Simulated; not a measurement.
**O₂⁺, quartet: the ladder up to UCCSDT(Q)**

Geometry: that of the O2⁺, doublet, kept fixed.

```yaml
atoms:
  - { symbol: O, position_ang: [0.0000, 0.0000, 0.0000] }
  - { symbol: O, position_ang: [0.0000, 0.0000, 1.0982] }
```

Basis cc-pVTZ. Only valence electrons are correlated (noble-gas cores frozen), which leaves 11 electrons in 58 orbitals. Prefix R: restricted or restricted open-shell reference; prefix U: unrestricted. Active spaces: valence = (11e, 8o) chosen from the atoms' valence shells.

Full CI isn't at hand for all of this; UCCSDT(Q) serves as the reference, and is uncertain by about the last step of the cluster series. The frozen core follows each run's orbitals, which can shift R against U totals by a few meV.

For open shells CISD is restricted-active-space CI with the open shells as a complete middle space.

The UHF ⟨S²⟩ is 3.778. The T1 diagnostic (RCCSD) is 0.0172 and the largest doubles amplitude (RCCSD) is 0.047. The T1 diagnostic (UCCSD) is 0.0101.

Q: From what is known of these methods and the diagnostics, rank them by the size of their error in total energy against UCCSDT(Q) in cc-pVTZ, smallest first (an estimate: the text doesn't fix the numbers).
A. RMP2
B. NEVPT2 (valence space)
C. UMP2
D. RCCSD
E. MRCISD+Q (valence space)

A: E (8.2 kJ/mol), D (28.4 kJ/mol), A (75.7 kJ/mol), C (89.3 kJ/mol), B (119.9 kJ/mol).

All errors are against UCCSDT(Q) in cc-pVTZ. Within each family the higher level lies nearer, as is usual though not guaranteed.

Natural occupations of CASSCF (valence space) about the gap: 1.995 1.985 1.974 1.014 1.002 0.999 0.032; effectively unpaired electrons, Σ n²(2−n)², 3.01.

Time and hardware: 34 timed runs behind this (inputs of 2 atoms) needed 0.41 to 24 s of wall time each (median 3.7 s), on 1 to 2 threads of AMD EPYC 7R13, plus one NVIDIA H100 GPU for 6 of the runs. For example: CCSD(T)/cc-pVTZ (4 runs), 3 to 11 s each on one thread; CCSDT(Q)/cc-pVTZ (4 runs), 10 to 15 s each on one NVIDIA H100 GPU, with 2 threads. The times give a sense of scale, and aren't a controlled comparison. The hosts and some GPUs were shared, so the times are rough. The program was a development build.
